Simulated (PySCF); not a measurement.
# C₂H₉P₃: runs on many settings, part 2 of 2

PySCF 2.14.0. Atoms count from 0. The steps go on from the part before.

### Step 6. Indirect couplings: PW91/6-311+G(2d,p) in dichloromethane

Job settings and geometry (Å):

```
{"job": {"kind": "j", "xc": "PW91", "basis": "6-311+G(2d,p)", "solvent": "dichloromethane", "scf": {"level_shift": 0.3}}, "charge": 0, "multiplicity": 1}
C     -1.780831    -1.171453     0.291648
P     -0.351835    -0.359476     1.143882
C     -0.763230     1.401667     0.739977
P      1.119830    -0.689419    -0.448035
P      2.803820     0.225012     0.556889
H     -2.690903    -0.940723     0.843125
H     -1.878906    -0.825267    -0.735983
H     -1.634446    -2.250206     0.298880
H     -0.940690     1.535767    -0.326753
H     -1.655813     1.683130     1.296659
H      0.058123     2.042536     1.058619
H      1.422516    -1.970565     0.020608
H      3.696096    -0.151963    -0.445348
H      2.595591     1.470488    -0.036310
```

Level: PW91/6-311+G(2d,p) indirect spin-spin coupling, non-relativistic, IEF-PCM dichloromethane.

The program printed:

```text
final grid: 106544 points
cycle   1  E = -1105.6414700166  dE =  1.064e-01  |g| = 3.670e-01  |ddm| = 3.340e+00
cycle   2  E = -1105.6689250041  dE = -2.745e-02  |g| = 1.860e-01  |ddm| = 7.536e-01
cycle   3  E = -1105.6769843950  dE = -8.059e-03  |g| = 3.530e-02  |ddm| = 2.243e-01
cycle   4  E = -1105.6774749113  dE = -4.905e-04  |g| = 1.004e-02  |ddm| = 9.865e-02
cycle   5  E = -1105.6775487655  dE = -7.385e-05  |g| = 4.515e-03  |ddm| = 5.121e-02
cycle   6  E = -1105.6775685373  dE = -1.977e-05  |g| = 2.236e-03  |ddm| = 3.827e-02
cycle   7  E = -1105.6775743804  dE = -5.843e-06  |g| = 1.188e-03  |ddm| = 2.487e-02
cycle   8  E = -1105.6775763124  dE = -1.932e-06  |g| = 6.755e-04  |ddm| = 1.650e-02
cycle   9  E = -1105.6775770039  dE = -6.914e-07  |g| = 4.195e-04  |ddm| = 1.052e-02
cycle  10  E = -1105.6775772609  dE = -2.570e-07  |g| = 2.568e-04  |ddm| = 6.512e-03
cycle  11  E = -1105.6775773597  dE = -9.879e-08  |g| = 1.568e-04  |ddm| = 4.030e-03
cycle  12  E = -1105.6775773976  dE = -3.791e-08  |g| = 9.615e-05  |ddm| = 2.515e-03
cycle  13  E = -1105.6775774124  dE = -1.483e-08  |g| = 6.083e-05  |ddm| = 1.568e-03
cycle  14  E = -1105.6775774182  dE = -5.847e-09  |g| = 3.992e-05  |ddm| = 9.767e-04
cycle  15  E = -1105.6775774206  dE = -2.384e-09  |g| = 2.534e-05  |ddm| = 6.170e-04
cycle  16  E = -1105.6775774216  dE = -9.666e-10  |g| = 1.606e-05  |ddm| = 3.887e-04
level shift removed, Fock matrix diagonalised once more
converged SCF energy = -1105.6775774216

Indirect spin-spin couplings (Hz)
  i      j    bonds     total        FC       PSO       DSO        SD
  0 C    1 P    1    -46.788   -50.013    -2.991     0.197     6.018
  0 C    2 C    2     -0.647    -0.501    -0.157     0.011         -
  0 C    3 P    2     18.237    18.893    -0.572     0.028    -0.112
  0 C    4 P    3     11.605    11.898    -0.333    -0.107     0.147
  0 C    5 H    1    115.236   113.237     1.263     0.736         -
  0 C    6 H    1    116.811   114.883     1.141     0.787         -
  0 C    7 H    1    113.409   111.401     1.266     0.742         -
  0 C    8 H    3      3.794     3.752    -0.084     0.126         -
  0 C    9 H    3      0.976     0.965    -0.015     0.026         -
  0 C   10 H    3      9.086     9.232     0.270    -0.416         -
  0 C   11 H    3     -0.705    -0.716    -0.011     0.022         -
  0 C   12 H    4      0.931     1.060     0.146    -0.275         -
  0 C   13 H    4     -0.491    -0.381     0.115    -0.224         -
  1 P    2 C    1    -45.045   -48.514    -2.841     0.203     6.106
  1 P    3 P    1   -141.167  -176.732    -8.247     0.229    43.582
  1 P    4 P    2    153.883   154.419    -0.684     0.034     0.114
  1 P    5 H    2     13.797    13.405     0.027    -0.130     0.495
  1 P    6 H    2      1.102     1.657    -0.309    -0.161    -0.085
  1 P    7 H    2     13.770    13.852    -0.360    -0.117     0.395
  1 P    8 H    2     -0.199     0.413    -0.380    -0.147    -0.084
  1 P    9 H    2     12.558    12.162     0.051    -0.117     0.461
  1 P   10 H    2     13.785    13.896    -0.395    -0.077     0.361
  1 P   11 H    2      4.199     3.813     0.042     0.149     0.195
  1 P   12 H    3     37.695    38.221     0.143    -0.591    -0.078
  1 P   13 H    3     -3.224    -3.255     0.227    -0.083    -0.113
  2 C    3 P    2     17.020    17.349    -0.360     0.026     0.005
  2 C    4 P    3     -0.742    -0.713    -0.020     0.007    -0.015
  2 C    5 H    3      0.927     0.921    -0.018     0.025         -
  2 C    6 H    3      3.826     3.787    -0.092     0.132         -
  2 C    7 H    3      9.121     9.273     0.270    -0.421         -
  2 C    8 H    1    116.370   114.422     1.142     0.806         -
  2 C    9 H    1    115.286   113.283     1.253     0.750         -
  2 C   10 H    1    112.844   110.809     1.253     0.781         -
  2 C   11 H    3     10.341    10.580     0.196    -0.435         -
  3 P    4 P    1    -84.653  -127.163    -0.221     0.162    42.569
  3 P    5 H    3     27.952    28.278     0.247    -0.538    -0.035
  3 P    6 H    3      9.900    10.062    -0.321     0.293    -0.134
  3 P    7 H    3      0.661     0.610     0.106     0.070    -0.125
  3 P    8 H    3      8.555     8.679    -0.342     0.296    -0.077
  3 P    9 H    3     24.756    25.163     0.171    -0.543    -0.035
  3 P   10 H    3      0.378     0.178     0.249     0.036    -0.085
  3 P   11 H    1    126.158   121.693     4.589     0.795    -0.920
  3 P   12 H    2      6.406     5.557     0.555     0.022     0.272
  3 P   13 H    2     13.406    12.536     0.555     0.040     0.275
  4 P    5 H    4      4.227     4.539     0.185    -0.442    -0.055
  4 P    6 H    4     -1.462    -1.376     0.241    -0.366     0.040
  4 P    7 H    4     -1.072    -0.793     0.018    -0.347     0.050
  4 P    8 H    4     -0.292    -0.350     0.301    -0.126    -0.117
  4 P    9 H    4     -0.592    -0.514     0.349    -0.355    -0.071
  4 P   10 H    4      0.359     0.174    -0.004     0.340    -0.150
  4 P   11 H    2      4.213     3.118     0.829    -0.013     0.278
  4 P   12 H    1    129.949   125.000     5.510     0.475    -1.036
  4 P   13 H    1    129.916   125.011     5.479     0.517    -1.091
  5 H    6 H    2    -11.245   -11.368     2.456    -2.334         -
  5 H    7 H    2    -12.944   -13.072     2.487    -2.359         -
  5 H    8 H    4     -0.197    -0.219     0.237    -0.215         -
  5 H   10 H    4     -0.467    -0.199     1.127    -1.395         -
  5 H   11 H    4     -0.637    -0.382     0.924    -1.179         -
  5 H   12 H    5      0.776     1.131     0.807    -1.163         -
  5 H   13 H    5     -0.466    -0.212     0.666    -0.920         -
  6 H    7 H    2    -10.917   -11.071     2.440    -2.286         -
  6 H    8 H    4      0.289    -0.145    -1.447     1.881         -
  6 H    9 H    4     -0.216    -0.241     0.221    -0.197         -
  6 H   10 H    4     -0.485    -0.277     1.017    -1.226         -
  6 H   11 H    4     -0.357    -0.208     0.320    -0.469         -
  6 H   12 H    5     -0.515    -0.208     0.524    -0.831         -
  7 H    8 H    4     -0.495    -0.278     1.032    -1.249         -
  7 H    9 H    4     -0.470    -0.190     1.152    -1.432         -
  7 H   10 H    4      2.527     2.939     1.429    -1.841         -
  7 H   11 H    4      0.228    -0.121    -0.796     1.145         -
  7 H   12 H    5     -0.427    -0.121     0.527    -0.833         -
  7 H   13 H    5     -0.293     0.056     0.705    -1.054         -
  8 H    9 H    2    -11.190   -11.330     2.423    -2.284         -
  8 H   10 H    2    -10.683   -10.878     2.368    -2.174         -
  8 H   11 H    4     -0.902    -0.269     0.998    -1.630         -
  8 H   12 H    5     -0.165     0.141     0.501    -0.808         -
  8 H   13 H    5      0.261    -0.027    -0.497     0.785         -
  9 H   10 H    2    -13.052   -13.220     2.411    -2.243         -
  9 H   11 H    4      2.344     2.867     1.176    -1.699         -
  9 H   12 H    5     -0.647    -0.251     0.928    -1.324         -
 10 H   11 H    4     -0.886    -0.313     0.949    -1.522         -
 10 H   12 H    5     -0.348     0.062     0.542    -0.952         -
 10 H   13 H    5      0.701     0.097    -1.488     2.092         -
 11 H   12 H    3      1.625     1.580     0.042     0.003         -
 11 H   13 H    3     16.391    17.357     1.524    -2.490         -
 12 H   13 H    2    -10.700   -10.750     0.662    -0.612         -
```

It took 34 s on 1 thread of Arm Neoverse V2, shared host; peak memory 0.79 GiB.

The basis is not made for couplings: without tight functions at the nuclei these values are rough.

In short: J(P1,P4) 153.9 Hz, J(P1,P3) -141.2 Hz, J(P4,H12) 129.9 Hz (means over like pairs).

### Step 7. Run by run: spin-spin couplings

Couplings (Hz), each a mean over the pairs like the one named, with basis size and wall time:

| run | P4–H12 | P3–H11 | C0–H5 | P1–P4 | P1–P3 | P1–H12 | P3–P4 | functions | time |
| --- | --- | --- | --- | --- | --- | --- | --- | --- | --- |
| CAM-B3LYP/6-31++G** in dimethylsulfoxide | 179.0 | 168.4 | 142.6 | 106.7 | -48.6 | 16.2 | -14.9 | 156 | 52 s |
| PW91/6-311+G(2d,p) in dichloromethane | 129.9 | 126.2 | 115.0 | 153.9 | -141.2 | 17.2 | -84.7 | 213 | 34 s |

### Step 8. Summary of results

What follows sums up all 2 parts.

| quantity | value |
| --- | --- |
| ¹³C shifts against TMS (PBE0/pcSseg-1, means over atoms taken as alike) | 16.7 ppm |
| ¹H shifts against TMS (PBE0/pcSseg-1, means over atoms taken as alike) | 2.59, 2.33, 1.09 ppm |
| ³¹P shifts against H3PO4 (PBE0/pcSseg-1) | -77.8, -151.1, -231.7 ppm |
| lowest singlet (PBE0/def2-SVPD) | 5.02 eV (247 nm), f = 0.111 |
| lowest triplet | 4.06 eV |
| largest coupling of the table (CAM-B3LYP/6-31++G**) | ¹J(P,H) P4–H12, 179.0 Hz |
| range of J(P4,H12), mean over like pairs | 129.9 to 179.0 Hz |
| property runs in this session | 5, of which 1 failed and 0 gave unsound results |

What this shows: Single values in the summary come from the first run of each kind that ended normally (PBE0/pcSseg-1; PBE0/def2-SVPD; CAM-B3LYP/6-31++G**), which need not be the best level. At PBE0/pcSseg-1: The largest span, 175 ppm, is at P3, where the paramagnetic term is -499 ppm. The first singlet state (HOMO→LUMO 0.85, HOMO→LUMO+1 0.10) lies at 5.02 eV and is bright. The lowest triplet lies 0.96 eV below the lowest singlet (triplets in Tamm-Dancoff, singlets in full TDDFT). Of the pairs tabulated at CAM-B3LYP/6-31++G**, P4–H12 (mean over like pairs) couples most strongly (179.0 Hz; Fermi contact 175.9 Hz). Couplings across rotatable bonds belong to this one conformer; where others are populated, the observed values are averages. The coupling P4–H12, as a mean over pairs of its kind, runs from 129.9 Hz (PW91/6-311+G(2d,p) in dichloromethane) to 179.0 Hz (CAM-B3LYP/6-31++G** in dimethylsulfoxide). Couplings from bases without tight functions are rough.
